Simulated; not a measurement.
Job for the program: R-B97M-V/def2-TZVPPD on C2H3N (SMILES CC#N). Files ending in .json are basis or fitting sets from the Basis Set Exchange.

Input:
```yaml
crystal:
  periodic: [false, false, false]
  atoms:
    - {symbol: C, position_ang: [-0.28641491, 0.48113615, 5.35599881]}
    - {symbol: C, position_ang: [-0.17655682, 0.20074012, 3.93470178]}
    - {symbol: N, position_ang: [-0.08914837, -0.02153158, 2.81219262]}
    - {symbol: H, position_ang: [-0.48580953, 1.54120085, 5.51334125]}
    - {symbol: H, position_ang: [-1.10065078, -0.09991404, 5.78928534]}
    - {symbol: H, position_ang: [0.64317423, 0.21778310, 5.86081117]}
basis:
  gaussian:
    orbitals: def2-TZVPPD.json
hamiltonian:
  xc: {name: B97M-V}
scf: {lower_state_search: off}
```

The head of its log:

```
WARN dft: RAYON_NUM_THREADS=1 ignored (pool sized by the plan → 1); use --threads N
Functional definition: B97M-V
these checks for a lower state are left out or cut short: stability, starts, cluster_reference, orbital_swaps, neighbouring_geometries, increment
integrals: 0.05 GiB planned
704 factors; their error is unknown
mean field: 0.57 GiB planned
mean field evaluation 1: about -3607.5612 eV, gradient 5.3e1 eV
mean field evaluation 2: about -3602.2450 eV, gradient 6.8e1 eV
```

Task: What total energy does the run end on?

Result: -132.7979 hartree.
